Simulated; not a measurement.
## C4H5N, SMILES N#CC1CC1: harmonic frequencies at the relaxed geometry, step by step

Program: an electronic-structure code through its Python package.

Run as a notebook:

**Cell 1**
```python
import warnings

import dft as az
from ase import Atoms
from ase.thermochemistry import IdealGasThermo
import numpy as np

warnings.simplefilter("ignore", az.DeckWarning)
```

**Cell 2**
```python
system = (
    az.Crystal.molecule()
    .atom("N", [2.7591, -0.387, -0.1926])
    .atom("C", [1.6717, -0.2383, 0.1746])
    .atom("C", [0.2921, -0.0497, 0.6413])
    .atom("C", [-0.7607, -0.6567, -0.2706])
    .atom("C", [-0.5482, 0.8484, -0.2507])
    .atom("H", [0.0573, -0.0309, 1.7263])
    .atom("H", [-0.3882, -1.1507, -1.1945])
    .atom("H", [-1.6855, -0.9859, 0.2487])
    .atom("H", [-0.0501, 1.2437, -1.1628])
    .atom("H", [-1.3476, 1.4072, 0.2803])
)
```

**Cell 3**
```python
calculation = system.calculation()
calculation = calculation.basis(gaussian="def2-SVP")
calculation = calculation.functional("B3LYP")
symbols = [site.symbol for site in system.cartesian_sites]
start = np.array([site.position_ang for site in system.cartesian_sites], dtype=float)
report = calculation.relax(force_tolerance=0.003, max_steps=100).run().report
end = np.array(report["positions_ang"])
```

**Cell 4**
```python
print("bond        before    after (A)")
for i, j in [(0, 1), (1, 2), (2, 3), (2, 4), (2, 5), (3, 4), (3, 6), (3, 7), (4, 8), (4, 9)]:
    d0, d1 = (np.linalg.norm(xyz[i] - xyz[j]) for xyz in (start, end))
    print(f"{symbols[i]}{i}-{symbols[j]}{j}".ljust(10), f"{d0:8.4f} {d1:8.4f}")
for i, j, k in [(0, 1, 2), (1, 2, 3), (1, 2, 4), (1, 2, 5), (3, 2, 4), (3, 2, 5), (4, 2, 5), (2, 3, 4)]:
    u, v = end[i] - end[j], end[k] - end[j]
    print(f"angle {symbols[i]}{i}-{symbols[j]}{j}-{symbols[k]}{k}: {np.degrees(np.arccos(np.clip(u @ v / np.linalg.norm(u) / np.linalg.norm(v), -1, 1))):.2f} deg")

# frequencies need a stationary point, so they are taken at the relaxed geometry
minimum = az.Crystal.molecule()
for symbol, xyz in zip(symbols, end):
    minimum = minimum.atom(symbol, xyz.tolist())
vibrating = (
    minimum.calculation()
    .basis(gaussian="def2-SVP")  # atom-centred Gaussian functions
    .functional("B3LYP")
    .phonons(temperatures=(100, 500, 100))
)
vib = vibrating.run().report["vibrations"]
sums = vib["harmonic_sums"]
modes = [m["omega_inv_cm"] for m in sums["modes_at_gamma"] if m["rigid_motion"] == "no"]
for number, w in enumerate(modes, start=1):
    print(f"mode {number:2d} {w:9.1f} 1/cm {w / 8065.544 * 1000:8.2f} meV")
print("imaginary modes:", sum(w < 0 for w in modes), " zero-point energy:", round(sums["zero_point_energy_ev"], 4), "eV")
# rigid rotor and ideal gas, symmetry number taken as one
gas = IdealGasThermo(vib_energies=[w / 8065.544 for w in modes if w > 0], geometry="linear" if len(modes) == 3 * len(symbols) - 5 else "nonlinear",
                     atoms=Atoms(symbols, positions=end), symmetrynumber=1, spin=0.0)
print(f"H(298 K) - E = {gas.get_enthalpy(298.15, verbose=False):.4f} eV")
print(f"S(298 K, 1 bar) = {96485.33 * gas.get_entropy(298.15, 1e5, verbose=False):.1f} J/(mol K) with symmetry number 1")
```
Output:
```text
bond        before    after (A)
N0-C1        1.1573   1.1602
C1-C2        1.4686   1.4433
C2-C3        1.5193   1.5206
C2-C4        1.5193   1.5206
C2-H5        1.1103   1.0947
C3-C4        1.5202   1.4966
C3-H6        1.1119   1.0928
C3-H7        1.1105   1.0930
C4-H8        1.1119   1.0928
C4-H9        1.1105   1.0930
angle N0-C1-C2: 179.84 deg
angle C1-C2-C3: 119.97 deg
angle C1-C2-C4: 119.97 deg
angle C1-C2-H5: 113.55 deg
angle C3-C2-C4: 58.96 deg
angle C3-C2-H5: 117.00 deg
angle C4-C2-H5: 117.00 deg
angle C2-C3-C4: 60.52 deg
mode  1     211.4 1/cm    26.21 meV
mode  2     215.1 1/cm    26.67 meV
mode  3     525.6 1/cm    65.16 meV
mode  4     543.7 1/cm    67.42 meV
mode  5     756.0 1/cm    93.73 meV
mode  6     807.7 1/cm   100.14 meV
mode  7     821.2 1/cm   101.82 meV
mode  8     907.7 1/cm   112.54 meV
mode  9     969.6 1/cm   120.22 meV
mode 10    1062.9 1/cm   131.79 meV
mode 11    1079.0 1/cm   133.78 meV
mode 12    1102.0 1/cm   136.63 meV
mode 13    1127.3 1/cm   139.76 meV
mode 14    1183.3 1/cm   146.72 meV
mode 15    1214.6 1/cm   150.60 meV
mode 16    1373.0 1/cm   170.22 meV
mode 17    1438.7 1/cm   178.38 meV
mode 18    1487.9 1/cm   184.48 meV
mode 19    2371.1 1/cm   293.97 meV
mode 20    3133.6 1/cm   388.52 meV
mode 21    3137.4 1/cm   388.99 meV
mode 22    3159.2 1/cm   391.69 meV
mode 23    3227.9 1/cm   400.21 meV
mode 24    3237.5 1/cm   401.39 meV
imaginary modes: 0  zero-point energy: 2.1755 eV
H(298 K) - E = 2.3319 eV
S(298 K, 1 bar) = 293.0 J/(mol K) with symmetry number 1
```

The frequencies are harmonic and unscaled, in a modest basis. The result belongs to the one conformer reached from this start, and soft torsions count as harmonic oscillators. b3lyp holds the VWN-RPA fit, as in Gaussian; the form of ORCA and Turbomole is b3lyp5. The entropy takes a symmetry number of 1; a symmetric molecule's is lower by R ln(sigma). Finished in 100 s on 1 thread of Arm Neoverse V2, with other jobs on the host, peak memory 0.32 GiB.

(Lines on the test bed's own set-up are left out of the output.)
